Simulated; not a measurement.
# Polycrystal shear modulus of wurtzite ZnS (high-temperature phase) at several levels of theory

No measured value is used here.

| level (code) | value (GPa) | cell (Å³/atom) |
|---|---|---|
| LDA | 36.7 | 18.58 |
| PBE | [?] | 20.18 |
| PBEsol | 34.1 | 19.22 |
| r²SCAN | 35.2 | 19.59 |
| HSE06 | 34.1 | 19.98 |

**Question.** Complete the blanks.

**Answer.** 
- PBE, value (GPa): 32.7

Each level is taken at its own relaxed cell. Cutoffs and k meshes differ between the levels. The program's density-functional and Hartree–Fock values are scalar-relativistic unless marked +SOC, with PAW data made under PBE.
